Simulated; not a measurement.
Born–Oppenheimer molecular dynamics of C₂H₃B (6 atoms, charge 0, multiplicity 1). It goes on from the last frame of an earlier run, with new velocities.

These are results of RKS PBE-D4/def2-SVP, not measurements.

```yaml
ensemble: NVE (velocity Verlet)
time_step: 0.5 fs
steps_asked: 250
starting_velocities_drawn_for: 500 K
masses: H 10 u
seed: 179932
```

First frame:

```xyz
6
Properties=species:S:1:pos:R:3
B -0.876 0.153 -0.151
C 0.229 -0.477 -0.853
C 0.464 -0.178 0.470
H -1.946 0.685 -0.051
H 0.948 -0.550 -1.736
H 1.404 -0.237 1.196
```

Task: What does the run give?

Result: The run went to its last step.

```yaml
steps_done: 250
time_covered: 125 fs
mean_temperature_over_the_second_half: 613 K
spread_of_the_potential_energy_over_the_second_half: 15.2 meV per atom
mean_potential_energy_of_the_second_half_above_the_start: -9.7 meV per atom
```

The conserved energy stayed within 0.084 meV per atom of its start (net change 0.0053 meV per atom), so the integration is sound. A run of 0.12 ps of so small a system gives no equilibrium averages.

Task: What happens to the structure?

Result: The same pairs are bonded in the first frame and the last. Pairs count as bonded within 1.25 times the sum of covalent radii (0.12 Å more for H–H). The details hang on the random start.

Task: How do temperature and energy run in time?

Result: 
| time (fs) | T (K) | potential energy less start (eV) | conserved less start (meV/atom) |
| --- | --- | --- | --- |
| 0.0 | 500 | 0.000 | 0.00 |
| 10.0 | 781 | -0.145 | -0.05 |
| 20.0 | 380 | 0.062 | -0.04 |
| 30.0 | 594 | -0.049 | -0.04 |
| 40.0 | 766 | -0.138 | -0.02 |
| 50.0 | 635 | -0.070 | 0.00 |
| 60.0 | 553 | -0.027 | 0.02 |
| 70.0 | 727 | -0.117 | 0.00 |
| 80.0 | 313 | 0.097 | 0.01 |
| 90.0 | 448 | 0.027 | 0.04 |
| 100.0 | 764 | -0.137 | -0.03 |
| 110.0 | 523 | -0.012 | 0.01 |
| 120.0 | 805 | -0.158 | 0.00 |

The run took 2.7 min on 1 CPU thread of a shared host.
